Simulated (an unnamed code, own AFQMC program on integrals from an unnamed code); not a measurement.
AFQMC on a folder of integrals that the unnamed code wrote.

```yaml
crystal:
  periodic: [false, false, false]
  atoms:
    - {symbol: C, position_ang: [-1.414359, 0.660903, 1.134316]}
    - {symbol: Y, position_ang: [0.258385, -0.457637, -0.142087]}
    - {symbol: N, position_ang: [1.482454, 0.757154, -1.413141]}
    - {symbol: O, position_ang: [0.521740, -2.460155, -0.068902]}
    - {symbol: H, position_ang: [-2.026800, 0.021972, 1.797961]}
    - {symbol: H, position_ang: [-0.979315, 1.445373, 1.787368]}
    - {symbol: H, position_ang: [-2.135373, 1.200018, 0.485695]}
    - {symbol: H, position_ang: [2.238100, 0.469190, -2.034563]}
    - {symbol: H, position_ang: [1.415468, 1.770970, -1.517021]}
    - {symbol: H, position_ang: [0.639710, -3.407798, -0.029606]}
basis:
  gaussian: {orbitals: def2-TZVP}
magnetization: {spin_polarized: false}
correlation: {method: ccsd_t, electrons: outside_noble_gas, hamiltonian_folder: ham}
```

```sh
$ dft run in.yaml --threads 1 --pin off --events-out ev --progress --plain --max-ram 24576MiB --backend cuda --devices 0, --max-vram 18GiB
```

afqmc runs on the folder ham with

```
--method phaseless --trial cisd --walkers 700 --populations 10 --least-time 60 --time-step 0.005 --steps-per-block 50 --equilibration-blocks 40 --max-blocks 4000 --target-error 0.0003 --factor-cut 1e-05 --seed 9448 --release-times 0.24,0.48,0.8,1.2 --release-step 0.04 --release-every 5 --taylor-order 6
```

Times are imaginary, in 1/Eh. The walk had a cap of 357 s. With eight or more populations the least sampling time is a fifth of least-time, and the error comes from their spread. Core potentials past Kr, no spin–orbit coupling.

afqmc prints:

```
orbitals 162  electrons 12 12  factors 1241 of 1252
reference energy -208.72418797 Eh
CCSD correlation -0.73012976 Eh in 13 cycles, weight of the determinant in the CISD state 0.8015
energy of the start -209.454313 Eh
 block  time / (1/Eh)  mean weight  energy / Eh
     1     0.250  0.9987  -209.432569
     2     0.500  0.9995  -209.450185
     3     0.750  1.0001  -209.462205
     4     1.000  1.0003  -209.471691
     5     1.250  0.9997  -209.467962
     7     1.750  1.0016  -209.478877
     9     2.250  1.0016  -209.472113
    19     4.750  0.9995  -209.484557
    37     9.250  1.0006  -209.476396
    55    13.750  1.0013  -209.481642
    73    18.250  1.0002  -209.483560
    91    22.750  1.0006  -209.490896
   109    27.250  1.0004  -209.476003
   127    31.750  0.9985  -209.483738
   136    34.000  1.0002  -209.491801
   145    36.250  0.9995  -209.477555
   163    40.750  1.0016  -209.475389
   181    45.250  1.0002  -209.483680
   199    49.750  0.9992  -209.481515
   217    54.250  0.9999  -209.478525
   235    58.750  0.9997  -209.482504
   253    63.250  1.0011  -209.481522
   271    67.750  1.0000  -209.482201
   289    72.250  0.9977  -209.485631
   307    76.750  1.0002  -209.480335
   325    81.250  1.0005  -209.479049
   343    85.750  1.0007  -209.481681
   361    90.250  0.9986  -209.487007
   379    94.750  0.9996  -209.485572
error from the spread of 10 populations
released: time / (1/Eh)  energy / Eh  error  mean overlap
  0.24  -209.482776  0.000347  0.9886
  0.48  -209.482521  0.000432  0.9830
  0.80  -209.482565  0.000739  0.9719
  1.20  -209.483654  0.000991  0.9542
energy -209.482106 +/- 0.000300 Eh
(rows thinned)
```

The run passed its tests (sampling time, drift between the halves within three errors, error under three times the target), which doesn't prove that it has relaxed, ending at its cap on processor time.

Against this walk (error 8.2 meV) on the same determinant: CCSD(T) 49.8 meV higher. The error is statistical and leaves out the bias of the constraint. None of these is a sure reference here. The released energies get too noisy after the second time (errors over twice the walk's own, or jumping) (meV from the phaseless value at times in 1/Eh: -18 ± 9 at 0.24, -11 ± 12 at 0.48, -13 ± 20 at 0.80, -42 ± 27 at 1.20), so they give no level.

Cautions: constraint bias not in the error; no spin-orbit coupling; outer-core shells of the metal frozen.

The walk took 6 min on 1 × NVIDIA H100 80GB HBM3 with 2 threads of AMD EPYC 7R13 Processor (Zen 3), with other jobs on the host (the card was shared). The log's last line is the phaseless energy.
